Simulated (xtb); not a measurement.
H₂S, triplet, at the geometry of the source list (a higher spin typed on purpose: for a closed-shell molecule this is an excited state).

xtb was given this input:
```
$ xtb mol.xyz --gfn 1 --uhf 2 --vipea --json

# file mol.xyz
3

S     -0.03610000     0.61230000    -0.00000000
H     -0.93710000    -0.36240000    -0.00000000
H      0.97320000    -0.24990000     0.00000000
```

Question: Give the vertical ionisation energy (with the method's empirical shift) at the level xtb with GFN1-xTB.

Answer: 4.68 eV

Question: Estimate the vertical electron affinity (with the method's empirical shift) that GFN1-xTB returns for this input.

Answer: 1.25 eV
